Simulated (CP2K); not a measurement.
# C2H3F3 (1,1,1-trifluoroethane): a first try and a second

Aim: the energy of C2H3F3 (1,1,1-trifluoroethane) at GFN2-xTB.

Program for the calculation: CP2K 2026.2.

1 further run of the same task is left out (set aside as unsound or not needed).

**1. Starting point**

C2H3F3: 8 atoms, total charge 0, spin state singlet. SMILES: `CC(F)(F)F`. The shape is that of a PBE0-D4/def2-TZVP optimisation.

Bond lengths: C1–C2 1.497 Å, C2–F3 1.341 Å, C2–F4 1.341 Å, C2–F5 1.341 Å, C1–H6 1.089 Å, C1–H7 1.089 Å, C1–H8 1.089 Å. Some angles: C1–C2–F3 111.8°, C1–C2–F4 111.8°, C1–C2–F5 111.8°, F3–C2–F4 107.1°, F3–C2–F5 107.1°, F4–C2–F5 107.1°, C2–C1–H6 109.3°, C2–C1–H7 109.3°, C2–C1–H8 109.3°, H6–C1–H7 109.7°.

**2. First attempt**

Contents of calc.inp:

```
&FORCE_EVAL
 METHOD Quickstep
 &DFT
  CHARGE 6
  &QS
   METHOD XTB
   EPS_DEFAULT 1.0E-10
   &XTB
    GFN_TYPE TBLITE
    &TBLITE
     METHOD GFN2
    &END TBLITE
    CHECK_ATOMIC_CHARGES F
   &END XTB
  &END QS
  &POISSON
   PERIODIC NONE
   POISSON_SOLVER ANALYTIC
  &END POISSON
  &SCF
   SCF_GUESS ATOMIC
   EPS_SCF 1.0E-07
   MAX_SCF 81
   ADDED_MOS 4
   &DIAGONALIZATION
    ALGORITHM STANDARD
   &END DIAGONALIZATION
   &MIXING
    METHOD DIRECT_P_MIXING
    ALPHA 0.4
   &END MIXING
  &END SCF
  &PRINT
   &MOMENTS
    PERIODIC F
    REFERENCE COM
    MAX_MOMENT 1
   &END MOMENTS
   &MO ON
    ENERGIES T
    OCCUPATION_NUMBERS T
    NDIGITS 6
    &EACH
     QS_SCF 0
    &END EACH
    ADD_LAST NUMERIC
   &END MO
   &HIRSHFELD OFF
   &END HIRSHFELD
  &END PRINT
 &END DFT
 &SUBSYS
  &CELL
   ABC 15.2 14.6 15.1
   PERIODIC NONE
  &END CELL
  &COORD
   UNIT bohr
   C     -1.1629375    -0.2673962     0.8910059
   C      1.0537113     0.2076809    -0.8006770
   F      3.1989284    -0.7218754     0.1774453
   F      0.7468198    -0.8658725    -3.0759072
   F      1.4252314     2.6839780    -1.1903385
   H     -0.8345031     0.6345700     2.7115680
   H     -1.3946179    -2.2952614     1.1550006
   H     -2.8583997     0.5160842     0.0264562
  &END COORD
  &TOPOLOGY
   &CENTER_COORDINATES
   &END CENTER_COORDINATES
  &END TOPOLOGY
 &END SUBSYS
&END FORCE_EVAL
&GLOBAL
 PROJECT_NAME calc
 RUN_TYPE ENERGY
 PRINT_LEVEL MEDIUM
&END GLOBAL
```

Command:

```bash
OMP_NUM_THREADS=1 cp2k.psmp calc.inp > calc.out
```

The log of the run:

```text
CP2K| version string:                                       CP2K version 2026.2
 CP2K| Input file name                                                  calc.inp

 GLOBAL| Basis set file name                                           BASIS_SET
 GLOBAL| Potential file name                                           POTENTIAL
 GLOBAL| Coordinate file name                                      __STD_INPUT__
 GLOBAL| Method name                                                        CP2K
 GLOBAL| Project name                                                       calc
 GLOBAL| Run type                                                         ENERGY
 GLOBAL| FFT library                                                       FFTW3
 GLOBAL| Diagonalization library                                       ScaLAPACK
 GLOBAL| Global print level                                               MEDIUM
 GLOBAL| Total number of message passing processes                             1
 GLOBAL| Number of threads for this process                                    1
 GLOBAL| CPU model name                                 Intel(R) Xeon(R) 6975P-C

[... 48 lines left out ...]
 xTB| tblite SCC mixer min weight:                                     1.000E+00
 xTB| tblite SCC mixer max weight:                                     1.000E+05
 xTB| tblite SCC mixer weight factor:                                  1.000E-02
[... 119 lines left out ...]
  Step     Update method      Time    Convergence         Total energy    Change
[... 83 lines left out ...]
  Leaving inner SCF loop after reaching    81 steps.

  Core Hamiltonian energy:                                    -16.80109317561993
  Repulsive potential energy:                                   0.09946591386216
  Electrostatic energy:                                         4.73875159768965
  Self-consistent dispersion energy:                           -0.00114086132648
  Non-self consistent dispersion energy:                        0.00000044571742
  Correction for halogen bonding:                               0.00000000000000
  Electronic entropic energy:                                  -0.00010998446794
  Fermi energy:                                                -2.21627591444062

  Total energy:                                               -11.96412606414512
  Total energy (extrapolated to T->0):                        -11.96407107191115

 *******************************************************************************
 *   ___                                                                       *
 *  /   \                                                                      *
 * [ABORT]                                                                     *
 *  \___/     SCF run NOT converged. To continue the calculation regardless,   *
 *    |             please set the keyword IGNORE_CONVERGENCE_FAILURE.         *
 *  O/|                                                                        *
 * /| |                                                                        *
 * / \                                                            qs_scf.F:702 *
 *******************************************************************************

 ===== Routine Calling Stack =====

            3 scf_env_do_scf
            2 qs_energies
            1 CP2K
```

It took 1 s on 1 thread of Intel Xeon 6975P-C (Granite Rapids), shared host; peak memory 0.18 GiB.

**3. What went wrong**

The run stopped without converging.

The telling line is `\___/     SCF run NOT converged. To continue the calculation regardless,`. What is wrong: the charge typed isn't that of the species meant. To mend it: charge 0 in place of 6.

**4. Second attempt**

Contents of gas.inp:

```
&FORCE_EVAL
  METHOD Quickstep
  &DFT
    &QS
      METHOD XTB
      EPS_DEFAULT 1.0E-14
      &XTB
        GFN_TYPE TBLITE
        &TBLITE
          METHOD GFN2
        &END TBLITE
        CHECK_ATOMIC_CHARGES F
      &END XTB
    &END QS
    ! no periodic images
    &POISSON
      PERIODIC NONE
      POISSON_SOLVER ANALYTIC
    &END POISSON
    &SCF
      SCF_GUESS ATOMIC
      EPS_SCF 1.0E-07
      MAX_SCF 150
      ADDED_MOS 4
      &DIAGONALIZATION
        ALGORITHM STANDARD
      &END DIAGONALIZATION
      &MIXING
        METHOD DIRECT_P_MIXING
        ALPHA 0.4
      &END MIXING
    &END SCF
    &PRINT
      &MOMENTS
        PERIODIC F
        REFERENCE COM
        MAX_MOMENT 1
      &END MOMENTS
      &MO ON
        ENERGIES T
        OCCUPATION_NUMBERS T
        NDIGITS 6
        &EACH
          QS_SCF 0
        &END EACH
        ADD_LAST NUMERIC
      &END MO
      &HIRSHFELD OFF
      &END HIRSHFELD
    &END PRINT
  &END DFT
  ! structure
  &SUBSYS
    &CELL
      ABC 15.2 14.6 15.1
      PERIODIC NONE
    &END CELL
    &COORD
      UNIT bohr
      C     -1.1629375    -0.2673962     0.8910059
      C      1.0537113     0.2076809    -0.8006770
      F      3.1989284    -0.7218754     0.1774453
      F      0.7468198    -0.8658725    -3.0759072
      F      1.4252314     2.6839780    -1.1903385
      H     -0.8345031     0.6345700     2.7115680
      H     -1.3946179    -2.2952614     1.1550006
      H     -2.8583997     0.5160842     0.0264562
    &END COORD
    &TOPOLOGY
      &CENTER_COORDINATES
      &END CENTER_COORDINATES
    &END TOPOLOGY
  &END SUBSYS
&END FORCE_EVAL
&GLOBAL
  PROJECT_NAME gas
  RUN_TYPE ENERGY
  PRINT_LEVEL MEDIUM
&END GLOBAL
```

Command:

```bash
OMP_NUM_THREADS=1 cp2k.psmp gas.inp > gas.out
```

The log of the run:

```text
CP2K| version string:                                       CP2K version 2026.2
[...]
 GLOBAL| Method name                                                        CP2K
[...]
 GLOBAL| Run type                                                         ENERGY
[...]
                             - Atoms:                                          8
[...]
                             - Spherical basis functions:                     23
[...]
 Number of electrons:                                                         32
[...]
  *** SCF run converged in    12 steps ***
[...]
  Fermi energy:                                                 0.00653047757672
[...]
 TB_DIPOLE| Moment [Debye]         -2.26094108      -0.48396777       1.72582740
 TB_DIPOLE| Derivative [a.u.]       0.00000000       0.00000000       0.00000000
[...]
 ENERGY| Total FORCE_EVAL ( QS ) energy [hartree]            -20.022735199091933
[...]
```

Run time: 0.94 s. Hardware: 1 thread of Intel Xeon 6975P-C (Granite Rapids), shared host; peak memory 0.19 GiB.

**5. Summary of results**

At GFN2-xTB:

| quantity | value |
| --- | --- |
| total energy | -20.02274 Eh |
| dipole moment (from atomic charges alone) | 2.89 D |
| HOMO energy | -13.66 eV |
| LUMO energy | 1.07 eV |
| HOMO–LUMO gap | 14.73 eV |

**Reading.** The dipole comes from point charges on the atoms alone, without atomic dipoles, so it is partial.
